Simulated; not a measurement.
**A rate constant, worked out**

An elementary step of AlH₂F, closed shell (AlH₂F ([F][AlH2]) → AlH + HF; Al–F, Al–H broken or loosened, F–H formed or tightened). The start structure is the reactant molecule, and the electronic barrier above it is 3.615 eV by CCSD(T) at an estimated basis limit (MP2 extrapolated from triple and quadruple zeta, plus CCSD(T) − MP2 in triple zeta). Computed with an electronic-structure code (basis: def2-TZVPP and def2-QZVPP); correlated methods freeze the cores. Extrapolation: Hartree–Fock as exp(−7.88 √X), correlation as X^−2.97. Harmonic wavenumbers at PBE0-D4/def2-TZVP, in cm⁻¹:

Start: 550, 624, 765, 846, 1962, 1975.

Saddle: 1256i, 432, 477, 611, 1708, 1821.

Task: Work out the transition-state-theory rate constant at 900 K from these numbers alone (harmonic vibrations; rotation, path degeneracy and anharmonicity left out), and the Wigner tunnelling factor. Use 1 cm⁻¹ = 1.2398 × 10⁻⁴ eV and k_B = 8.617 × 10⁻⁵ eV/K.

Result: Zero-point energies, half the sums: start 6722/2 cm⁻¹ = 0.4167 eV; saddle, real modes only, 5049/2 cm⁻¹ = 0.3130 eV.
Barrier with zero-point energy: 3.615 + 0.3130 − 0.4167 = 3.5113 eV.
k_BT = 0.07756 eV, so the barrier is 45.27 k_BT.
Vibrational partition functions from the zero-point level, ln q = −Σ ln(1 − exp(−hν/k_BT)): start 1.732, saddle 1.920.
k = (k_BT/h) exp(ln q‡ − ln q) exp(−E0/k_BT), with log₁₀(k_BT/h in s⁻¹) = 13.27: log₁₀ k = 13.27 + (0.188 − 45.27)/2.3026 = -6.31, so k ≈ 5 × 10^(-7) s⁻¹.
Wigner factor: 1 + (hν‡/k_BT)²/24 = 1 + (2.01)²/24 = 1.17. A change of 1 kcal/mol (0.043 eV) in the barrier would change k by a factor of 1.7 at this temperature.

No T1 diagnostic of these runs exceeds 0.019. The restricted Hartree–Fock reference is unstable towards an unrestricted one at one or more of these structures.

Labels in which every atom is bracketed show which atoms are joined, not bond orders.

For scale, one of the runs: CCSD(T)/def2-TZVPP, 101 basis functions, launched by `dft run in.yaml --threads 2 --pin off --events-out ev --progress --plain --max-ram 4352MiB`. Hardware: 2 CPU threads of an Arm Neoverse V2, shared host. Wall time about 1.4 s.
